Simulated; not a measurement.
The structure below was handed to an optimiser as a first guess. SiH2 (intended: SMILES [SiH2]), bond Si1-H3 stretched by 0.5 A.

```xyz
3

Si     0.0755    -0.1278     0.7607
H     -0.0260    -1.2367    -0.2170
H     -0.0495     1.3645    -0.5437
```
Charge 0, spin multiplicity 1.

Calculation: frozen-core CCSD(T)/def2-TZVP, restricted.

After 6 energy evaluations the energy has fallen by 89.6 kJ/mol and the intended bonds are there. Against the start: Newly counted as bonds: Si1–H3 (1.99 → 1.52 Å). The end point (C2v): minimum.

Final geometry:
```xyz
3

Si     0.0696     0.0461     0.6956
H     -0.0314    -1.1165    -0.2758
H     -0.0382     1.0704    -0.4198
```

The log notes that the restricted HF determinant, a minimum among restricted ones, is lowered by spin polarisation, as is common in HF with low-lying triplets, stretched bonds or diradicals. Bonds are judged by distance (1.2 times the sum of covalent radii, 1.32 for bridging hydrogen, 1.5 where pieces are held stiffly; atoms across a flat four-ring of two O, N, S or halogen bridges, and doubly bridged s-block atoms, are not joined).
